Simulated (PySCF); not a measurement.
Method: PBE-D3(BJ)/def2-TZVP // B3LYP-D3(BJ)/def2-TZVP (PySCF 2.14.0). Isolated molecules, 0 K electronic values unless said otherwise. 

Reference species (SMILES): `C=C=C[O]` (neutral, multiplicity 2).

```yaml
dipole_moment: 3.31 D
```

Changed species: `[NH2]` (radical fragment; the reference has radical fragment).

**Question.** Predict the effect on the dipole moment.

**Answer.** the dipole moment falls by 1.41 D, to 1.90 D.
